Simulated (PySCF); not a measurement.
# CH5MgN (SMILES [CH3][Mg][NH2]): levels of theory compared

Aim: a comparison of 4 runs (MN12-SX-D4/6-31G**, UB3LYP-D4/cc-pVDZ, MP2/STO-6G, MP2/6-311++G**) of CH5MgN. Input form: a Python script.

Program for the calculation: PySCF 2.14.0.

4 further runs of the same task are left out: 2 that didn't finish, 2 set aside as unsound or not needed.

## 1. The structure to begin with

CH5MgN: 8 atoms, total charge 0, spin state singlet. As SMILES, `[CH3][Mg][NH2]`. Geometry: a GFN1-xTB relaxation, a rough one for these elements and not checked as a minimum.

Bond lengths: Mg1–C2 2.088 Å, Mg1–N6 1.921 Å, C2–H3 1.088 Å, C2–H4 1.093 Å, C2–H5 1.091 Å, N6–H7 1.016 Å, N6–H8 1.014 Å. Angles: C2–Mg1–N6 148.3°, Mg1–C2–H3 115.4°, Mg1–C2–H4 106.1°, Mg1–C2–H5 109.3°, Mg1–N6–H7 110.7°, Mg1–N6–H8 114.8°, H3–C2–H4 108.6°, H3–C2–H5 108.6°, H4–C2–H5 108.6°, H7–N6–H8 105.4°.

## 2. Energy and gradient at MN12-SX-D4/6-31G(d,p) (density fitting, Cartesian functions) (run 1)

input.py

```python
from pyscf import gto, dft

mol = gto.M(
    atom='''
Mg    -0.267151     0.751280    -0.678638
C     -0.013152     0.083961     3.201725
H      0.186970     1.760922     4.375302
H      1.648956    -1.111102     3.469669
H     -1.679683    -0.958356     3.823918
N     -0.030954    -0.553973    -4.058697
H      1.594589     0.028157    -4.898000
H     -1.439574    -0.000907    -5.235278
''',
    verbose=3,
    cart=True,
    max_memory=1860,
    basis='6-31g**',
    unit='bohr',
)

myscf = dft.RKS(mol, xc='mn12-sx')
myscf = myscf.density_fit()
myscf.disp = 'd4'
myscf.damp = 0.4
myscf.diis_start_cycle = 5
myscf.kernel()

e_tot = myscf.e_tot
print('E = %.10f Eh' % e_tot)
grad = myscf.nuc_grad_method().kernel()
dip = myscf.dip_moment()
pop, q = myscf.mulliken_pop()
```

On the command line:

```bash
OMP_NUM_THREADS=1 python input.py
```

Standard output:

```text
WARN: Even tempered Gaussians are generated as DF auxbasis for  Mg

WARN: Even tempered Gaussians are generated as DF auxbasis for  Mg

converged SCF energy = -295.804302704122
E = -295.8043027041 Eh
--------------- DFRKS gradients ---------------
         x                y                z
0 Mg    -0.0008868620     0.0089887560    -0.0079087246
1 C     0.0015106586    -0.0071880703     0.0108485719
2 H    -0.0006844084    -0.0026881240    -0.0051150306
3 H    -0.0023293536     0.0028805285    -0.0031745409
4 H     0.0022904496     0.0029289292    -0.0034816174
5 N     0.0013742031    -0.0080995081    -0.0070202819
6 H    -0.0041408915     0.0016873010     0.0078428714
7 H     0.0028793159     0.0015363672     0.0080837080
----------------------------------------------
Dipole moment(X, Y, Z, Debye): -0.37341,  2.63815, -0.59734
 ** Mulliken pop  **
pop of  0 Mg 1s           1.99935
pop of  0 Mg 2s           1.99243
pop of  0 Mg 3s           0.43139
pop of  0 Mg 4s           0.11738
pop of  0 Mg 2px          1.98718
pop of  0 Mg 2py          1.98778
pop of  0 Mg 2pz          1.99157
pop of  0 Mg 3px          0.03905
pop of  0 Mg 3py          0.08609
pop of  0 Mg 3pz          0.34003
pop of  0 Mg 4px          0.01614
pop of  0 Mg 4py          0.08371
pop of  0 Mg 4pz          0.00956
pop of  0 Mg 3dxx        -0.00165
pop of  0 Mg 3dxy         0.00145
pop of  0 Mg 3dxz         0.03144
pop of  0 Mg 3dyy        -0.01126
pop of  0 Mg 3dyz         0.06333
pop of  0 Mg 3dzz         0.11256
pop of  1  C 1s           1.99621
pop of  1  C 2s           0.64660
pop of  1  C 3s           0.70439
pop of  1  C 2px          0.64869
pop of  1  C 2py          0.65372
pop of  1  C 2pz          0.70906
pop of  1  C 3px          0.36519
pop of  1  C 3py          0.37538
pop of  1  C 3pz          0.56862
pop of  1  C 3dxx         0.00162
pop of  1  C 3dxy         0.00614
pop of  1  C 3dxz         0.00132
pop of  1  C 3dyy        -0.00062
pop of  1  C 3dyz         0.00395
pop of  1  C 3dzz        -0.00233
pop of  2  H 1s           0.52032
pop of  2  H 2s           0.35292
pop of  2  H 2px          0.00248
pop of  2  H 2py          0.00558
pop of  2  H 2pz          0.00506
pop of  3  H 1s           0.51719
pop of  3  H 2s           0.34989
pop of  3  H 2px          0.00509
pop of  3  H 2py          0.00386
pop of  3  H 2pz          0.00417
pop of  4  H 1s           0.51788
pop of  4  H 2s           0.35022
pop of  4  H 2px          0.00525
pop of  4  H 2py          0.00354
pop of  4  H 2pz          0.00435
pop of  5  N 1s           1.99423
pop of  5  N 2s           0.77840
pop of  5  N 3s           0.96241
pop of  5  N 2px          0.71125
pop of  5  N 2py          0.85838
pop of  5  N 2pz          0.82258
pop of  5  N 3px          0.43190
pop of  5  N 3py          0.79389
pop of  5  N 3pz          0.57171
pop of  5  N 3dxx        -0.00332
pop of  5  N 3dxy         0.00468
pop of  5  N 3dxz         0.00648
pop of  5  N 3dyy        -0.01669
pop of  5  N 3dyz         0.00279
pop of  5  N 3dzz         0.00262
pop of  6  H 1s           0.49823
pop of  6  H 2s           0.21400
pop of  6  H 2px          0.00941
pop of  6  H 2py          0.00889
pop of  6  H 2pz          0.00747
pop of  7  H 1s           0.49886
pop of  7  H 2s           0.21271
pop of  7  H 2px          0.00853
pop of  7  H 2py          0.00881
pop of  7  H 2pz          0.00845
 ** Mulliken atomic charges  **
charge of    0Mg =      0.72243
charge of    1C =     -0.67795
charge of    2H =      0.11365
charge of    3H =      0.11980
charge of    4H =      0.11876
charge of    5N =     -0.92133
charge of    6H =      0.26200
charge of    7H =      0.26265
```

It took 17 s on 1 thread of Arm Neoverse V1, shared host; peak memory 0.73 GiB.

## 3. The stability of the SCF solution at UB3LYP-D4/cc-pVDZ (density fitting, Cartesian functions) (run 2)

geometry.xyz

```xyz
8

Mg    -0.141370     0.397560    -0.359120
C     -0.006960     0.044430     1.694280
H      0.098940     0.931840     2.315310
H      0.872590    -0.587970     1.836070
H     -0.888850    -0.507140     2.023530
N     -0.016380    -0.293150    -2.147770
H      0.843820     0.014900    -2.591910
H     -0.761790    -0.000480    -2.770390
```

calc.py

```python
from pyscf import gto, dft
from pyscf import df

mol = gto.M(
    atom='geometry.xyz',
    charge=0,
    max_memory=1860,
    basis='cc-pvdz',
    spin=0,
    cart=True,
    verbose=3,
)

mf = dft.UKS(mol, xc='b3lyp')
mf = mf.density_fit(auxbasis=df.aug_etb(mol, beta=2.0))
mf.disp = 'd4'
mf.kernel()

e_tot = mf.e_tot
print('Final energy', e_tot)
mo_i, mo_e, stable_i, stable_e = mf.stability(internal=True, external=True, return_status=True)
print('stable: internal', stable_i, 'external', stable_e)
```

On the command line:

```bash
OMP_NUM_THREADS=1 python calc.py
```

Standard output:

```text
converged SCF energy = -295.974067537492  <S^2> = 7.5978335e-11  2S+1 = 1
Final energy -295.9740675374924
<class 'pyscf.df.df_jk.DFUKS'> wavefunction is stable in the internal stability analysis
<class 'pyscf.df.df_jk.DFUKS'> wavefunction is stable in the real -> complex stability analysis
<class 'pyscf.df.df_jk.DFUKS'> wavefunction is stable in the UHF/UKS -> GHF/GKS stability analysis
stable: internal True external True
```

It took 2.5 min on 1 thread of Arm Neoverse V1, shared host; peak memory 0.49 GiB.

Run 3 isn't shown in full; the table further down has it.

## 4. The energy at MP2/6-311++G(d,p) (density fitting) (run 4)

job.py

```python
from pyscf import gto, scf, mp

molecule = gto.Mole()
molecule.atom = '''
Mg  -0.141370   0.397560  -0.359120
C   -0.006960   0.044430   1.694280
H    0.098940   0.931840   2.315310
H    0.872590  -0.587970   1.836070
H   -0.888850  -0.507140   2.023530
N   -0.016380  -0.293150  -2.147770
H    0.843820   0.014900  -2.591910
H   -0.761790  -0.000480  -2.770390
'''
molecule.symmetry = True
molecule.verbose = 4
molecule.basis = '6-311++g**'
molecule.charge = 0
molecule.max_memory = 1860
molecule.build()

mf = scf.RHF(molecule)
mf = mf.density_fit()
mf.kernel()

pt = mp.MP2(mf).run()
e_tot = pt.e_tot
print('Final energy', e_tot)
mf.analyze()
```

On the command line:

```bash
OMP_NUM_THREADS=1 python job.py
```

Standard output:

```text
PySCF version 2.14.0

[... 107 lines left out ...]
Two-electron Coulomb Energy =          223.913026305897404
[... 11 lines left out ...]
MO #9   energy= -0.883685833954743 occ= 2
[... 9 lines left out ...]
MO #19  energy= 0.0365353368924171 occ= 0
[... 9 lines left out ...]
MO #29  energy= 0.171536680815123  occ= 0
[... 9 lines left out ...]
MO #39  energy= 0.326267309833049  occ= 0
[... 9 lines left out ...]
MO #49  energy= 0.621260851371079  occ= 0
[... 9 lines left out ...]
MO #59  energy= 0.927325693857792  occ= 0
[... 9 lines left out ...]
MO #69  energy= 1.58997550472423   occ= 0
[... 9 lines left out ...]
MO #79  energy= 2.24823117050007   occ= 0
[... 9 lines left out ...]
MO #89  energy= 2.89246995390371   occ= 0
[... 9 lines left out ...]
MO #99  energy= 4.18533717089721   occ= 0
[... 9 lines left out ...]
MO #109 energy= 105.729559976468   occ= 0
[... 81 lines left out ...]
pop of  5 N 2py           1.77051
pop of  5 N 2pz           1.54137
pop of  5 N 3px           0.00068
pop of  5 N 3py           0.06345
pop of  5 N 3pz           0.01392
pop of  5 N 4px           0.00031
pop of  5 N 4py           0.00503
pop of  5 N 4pz           0.00063
pop of  5 N 5px           0.00017
pop of  5 N 5py           0.00141
pop of  5 N 5pz           0.00227
pop of  5 N 3dxy          0.00155
pop of  5 N 3dyz          0.00161
pop of  5 N 3dz^2         0.00051
pop of  5 N 3dxz          0.00150
pop of  5 N 3dx2-y2       0.00149
pop of  6 H 1s            0.80000
pop of  6 H 2s            0.00457
pop of  6 H 3s            0.00328
pop of  6 H 4s            0.00084
pop of  6 H 2px           0.00105
pop of  6 H 2py           0.00262
pop of  6 H 2pz           0.00111
pop of  7 H 1s            0.79642
pop of  7 H 2s            0.00480
pop of  7 H 3s            0.00341
pop of  7 H 4s            0.00093
pop of  7 H 2px           0.00092
pop of  7 H 2py           0.00260
pop of  7 H 2pz           0.00119
 ** Mulliken atomic charges  **
charge of    0Mg =      1.36371
charge of    1C =     -0.88191
charge of    2H =      0.08789
charge of    3H =      0.08812
charge of    4H =      0.08882
charge of    5N =     -1.12291
charge of    6H =      0.18654
charge of    7H =      0.18973
Dipole moment(X, Y, Z, Debye): -0.46871,  3.15708, -0.36799
```

It took 2.1 s on 1 thread of Arm Neoverse V1, shared host; peak memory 0.18 GiB.

## 5. The series

| run | level | task | integral approximation | energy (Eh) | dipole moment (D) of the reference | HOMO energy (eV) | LUMO energy (eV) | wall time |
| --- | --- | --- | --- | --- | --- | --- | --- | --- |
| 1 | MN12-SX-D4/6-31G** (density fitting, Cartesian functions) | gradient | auto | -295.804303 | 2.73 | -5.84 | -1.73 | 17 s |
| 2 | UB3LYP-D4/cc-pVDZ (density fitting, Cartesian functions) | stability | etb | -295.974068 | 2.40 | -5.87 | -1.24 | 2.5 min |
| 3 | MP2/STO-6G (density fitting) | energy | auto | -292.219054 | 3.57 | -6.43 | 9.31 | 0.97 s |
| 4 | MP2/6-311++G** (density fitting) | energy | auto | -295.413684 | 3.21 | -9.46 | 0.19 | 2.1 s |

## 6. Summary of results

| quantity | value |
| --- | --- |
| run 4: total energy | -295.41368 Eh |
| run 4: dipole moment (Hartree–Fock density) | 3.21 D |
| run 4: HOMO energy (Hartree–Fock orbitals) | -9.46 eV |
| run 4: LUMO energy (Hartree–Fock orbitals) | 0.19 eV |
| run 4: HOMO–LUMO gap (Hartree–Fock orbitals) | 9.65 eV |
| run 4: correlation energy | -556.9 mEh |

Totals of different functionals can't be ranked against each other. In run 3 the basis is minimal, so the values are rough. All runs together took 2.9 min, the longest 2.5 min.
